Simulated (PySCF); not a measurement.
# UPBE/aug-cc-pVTZ run of OH (SMILES [OH])

Aim: the vertical doublet–quartet gap of OH at UPBE/aug-cc-pVTZ, from 2 runs. Input form: a Python script.

The calculation is run with PySCF 2.14.0.

2 further runs of the same task are left out: 2 set aside as unsound or not needed.

## Step 1: The system as given

OH: 2 atoms, total charge 0, spin state doublet. SMILES: `[OH]`. The coordinates come from a PBE0-D4/def2-TZVP relaxation.

Bond lengths: O1–H2 0.973 Å.

## Step 2: A single-point energy at UPBE/aug-cc-pVTZ

The input, calc.py:

```python
from pyscf import gto, dft

mol = gto.M(
    atom='''
O      0.785899    -0.251617     0.405441
H     -0.785899     0.251617    -0.405441
''',
    unit='bohr',
    spin=1,
    max_memory=1860,
    basis='aug-cc-pvtz',
    verbose=4,
)

ks = dft.UKS(mol)
ks.xc = 'pbe'
ks.grids.level = 5
ks.conv_tol = 1e-10
ks.kernel()
if not ks.converged:
    ks = ks.newton().run(ks.mo_coeff, ks.mo_occ)

energy = ks.e_tot
print(f'total energy: {energy:.8f} hartree')
```

The run is started by

```bash
$ OMP_NUM_THREADS=1 python calc.py
```

Output:

```text
PySCF version 2.14.0

[INPUT] num. atoms = 2
[INPUT] num. electrons = 9
[INPUT] charge = 0
[INPUT] spin (= nelec alpha-beta = 2S) = 1
[INPUT] symmetry False subgroup None
[INPUT] Mole.unit = bohr
[INPUT] Symbol           X                Y                Z      unit          X                Y                Z       unit  Magmom
[INPUT]  1 O      0.415879840885  -0.133149982280   0.214550137573 AA    0.785899000000  -0.251617000000   0.405441000000 Bohr   0.0
[INPUT]  2 H     -0.415879840885   0.133149982280  -0.214550137573 AA   -0.785899000000   0.251617000000  -0.405441000000 Bohr   0.0

nuclear repulsion = 4.35057495881175
number of shells = 22
number of NR pGTOs = 83
number of NR cGTOs = 69
basis = aug-cc-pvtz
ecp = {}

[... 36 lines left out ...]
WARN: beta  nocc = 4  HOMO -0.36423772341935 >= LUMO -0.364237720258264
[... 1 line left out ...]
WARN: HOMO -0.364237720258266 >= LUMO -0.364237720258264
[... 38 lines left out ...]
converged SCF energy = -75.6824678991072  <S^2> = 0.75231842  2S+1 = 2.0023171
total energy: -75.68246790 hartree
```

It took 4.2 s on 1 thread of Arm Neoverse V2, shared host; peak memory 0.32 GiB.

## Step 3: The quartet

The input, start.xyz:

```xyz
2

O      0.415880    -0.133150     0.214550
H     -0.415880     0.133150    -0.214550
```

The input, run.py:

```python
from pyscf import gto, dft

molecule = gto.Mole()
molecule.atom = 'start.xyz'
molecule.max_memory = 1860
molecule.spin = 3
molecule.basis = 'aug-cc-pvtz'
molecule.verbose = 4
molecule.build()

mf = dft.UKS(molecule, xc='pbe')
mf.grids.level = 5
mf.conv_tol = 1e-10
mf.kernel()
if not mf.converged:
    mf = mf.newton().run(mf.mo_coeff, mf.mo_occ)

energy = mf.e_tot
print('E = %.10f Eh' % energy)
```

The run is started by

```bash
$ OMP_NUM_THREADS=1 python run.py
```

Output:

```text
PySCF version 2.14.0

[INPUT] num. atoms = 2
[INPUT] num. electrons = 9
[INPUT] charge = 0
[INPUT] spin (= nelec alpha-beta = 2S) = 3
[INPUT] symmetry False subgroup None
[INPUT] Mole.unit = angstrom
[INPUT] Symbol           X                Y                Z      unit          X                Y                Z       unit  Magmom
[INPUT]  1 O      0.415880000000  -0.133150000000   0.214550000000 AA    0.785899300684  -0.251617033486   0.405440740025 Bohr   0.0
[INPUT]  2 H     -0.415880000000   0.133150000000  -0.214550000000 AA   -0.785899300684   0.251617033486  -0.405440740025 Bohr   0.0

nuclear repulsion = 4.35057424174363
number of shells = 22
number of NR pGTOs = 83
number of NR cGTOs = 69
basis = aug-cc-pvtz
ecp = {}

[... 37 lines left out ...]
[... the frontier-level lines of each cycle are left out ...]
[... 5 lines left out ...]
[... 5 lines left out ...]
[... 5 lines left out ...]
[... 5 lines left out ...]
[... 5 lines left out ...]
[... 5 lines left out ...]

cycle= 7 E= -75.4052539832895  delta_E= -1.68e-08  |g|= 2.01e-05  |ddm|= 0.000332


cycle= 8 E= -75.4052539836713  delta_E= -3.82e-10  |g|= 3.39e-06  |ddm|= 7.99e-05


cycle= 9 E= -75.4052539836813  delta_E= -9.92e-12  |g|= 3.79e-07  |ddm|= 1.65e-05


Extra cycle  E= -75.4052539836817  delta_E= -4.55e-13  |g|= 4.06e-07  |ddm|= 1.88e-06
converged SCF energy = -75.4052539836817  <S^2> = 3.7522939  2S+1 = 4.0011468
E = -75.4052539837 Eh
```

It took 4.2 s on 1 thread of Arm Neoverse V2, shared host; peak memory 0.32 GiB.

## Step 4: Summary of results

At UPBE/aug-cc-pVTZ:

| quantity | value |
| --- | --- |
| doublet: total energy | -75.68247 Eh |
| doublet: dipole moment | 1.60 D |
| doublet: HOMO energy (highest over α and β) | -7.38 eV |
| doublet: LUMO energy (lowest over α and β) | -6.46 eV |
| doublet: ⟨S²⟩ | 0.752 |
| quartet: total energy | -75.40525 Eh |
| quartet: dipole moment | 2.73 D |
| quartet: HOMO energy (highest over α and β) | -2.77 eV |
| quartet: ⟨S²⟩ | 3.752 |
| vertical energy of the quartet above the doublet | 7.543 eV |

**Reading.** At this shape the quartet lies 7.54 eV (728 kJ/mol) above the doublet.
